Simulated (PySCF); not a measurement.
PySCF input:

```python
from pyscf import gto, scf, mp, cc as ccmod

mol = gto.M(
    atom='''
    C     0.01118773    0.75889942   -0.01238914
    C     1.30488840    1.02329449    0.00343307
    Cl   -0.63700773   -0.85323169    0.00417952
    H    -0.75905041    1.51625302   -0.03695357
    H     2.05291747    0.24314247    0.02802818
    H     1.63880765    2.05237986   -0.00839007
    ''',
    basis='cc-pvdz',
    charge=0,
    spin=0,
    verbose=4,
)

mf = scf.RHF(mol)
mf.conv_tol = 1e-10
mf.max_cycle = 100
mf.kernel()
mp2 = mp.MP2(mf, frozen=7).run()
cc = ccmod.CCSD(mf, frozen=7)
cc.max_cycle = 100
cc.kernel()
et = cc.ccsd_t()
print(f'E(CCSD(T)) = {cc.e_tot + et:.9f}')
```

What final total energy does it print?

-537.41480 Eh (CCSD(T)/cc-pVDZ).
